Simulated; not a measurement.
Input (CCSD(T)/aug-cc-pVDZ):

Input:
```yaml
crystal:
  periodic: [false, false, false]
  atoms:
    - {symbol: B, position_ang: [-0.00000000, -0.00000000, -0.81316170]}
    - {symbol: F, position_ang: [0.00000000, 0.00000000, 0.45175650]}
basis:
  gaussian:
    orbitals: aug-cc-pVDZ
magnetization: {spin_polarized: false}
correlation: {method: ccsd_t, electrons: outside_noble_gas}
output: {forces: true}
```

Output:

```
Functional definition: HF
integrals: 0.01 GiB planned
439 factors; integrals over basis functions are off by at most 9.9e-4 eV
mean field: 0.07 GiB planned
mean field evaluation 1: about -3376.3285 eV, gradient 2.3e1 eV
mean field evaluation 2: about -3376.3297 eV, gradient 2.3e1 eV
mean field evaluation 4: about -3377.3279 eV, gradient 1.5e0 eV
mean field evaluation 8: about -3377.3394 eV, gradient 2.9e-4 eV
mean field evaluation 16: about -3377.3394 eV, gradient 1.3e-6 eV
mean field -3377.33941961 eV, -124.1149344276 hartree, gradient 1.3e-6 eV, S^2 0.000000; 0 other end points of the search recorded, 0 dependent functions left out
2 core orbitals not correlated
reference -3377.33941961 eV, -124.1149344276 hartree; 5, 5 occupied and 39, 39 virtual orbitals, 439 factors
densities: 0.09 GiB planned
second order -7.20839631 eV of doubles, -0.00000000 eV of singles
coupled cluster: 0.08 GiB planned
cycle   1  -7.29047644 eV  change   -8.2e-2 eV  update   8.6e-2
cycle   2  -7.54484417 eV  change   -2.5e-1 eV  update   3.2e-2
cycle   3  -7.63812116 eV  change   -9.3e-2 eV  update   1.8e-2
cycle   4  -7.63031200 eV  change    7.8e-3 eV  update   3.1e-3
cycle   5  -7.63052824 eV  change   -2.2e-4 eV  update   1.0e-3
cycle   6  -7.63114650 eV  change   -6.2e-4 eV  update   2.9e-4
cycle   7  -7.63099768 eV  change    1.5e-4 eV  update   8.5e-5
cycle   8  -7.63098974 eV  change    7.9e-6 eV  update   2.7e-5
cycle   9  -7.63101287 eV  change   -2.3e-5 eV  update   9.0e-6
cycle  10  -7.63101449 eV  change   -1.6e-6 eV  update   2.9e-6
perturbative correction -0.20379087 eV, -0.0074891764 hartree
the calculation of the forces begins
Total energy: -3385.17422497 eV, -124.4028582141 hartree
Atom 0 at    -0.000000    -0.000000    -0.813162 Å, force    -0.000000     0.000000    -2.073875 eV/Å
Atom 1 at     0.000000     0.000000     0.451757 Å, force    -0.000000    -0.000000     2.073875 eV/Å
Dipole moment:     0.000000    -0.000000     0.182685 e Å
```
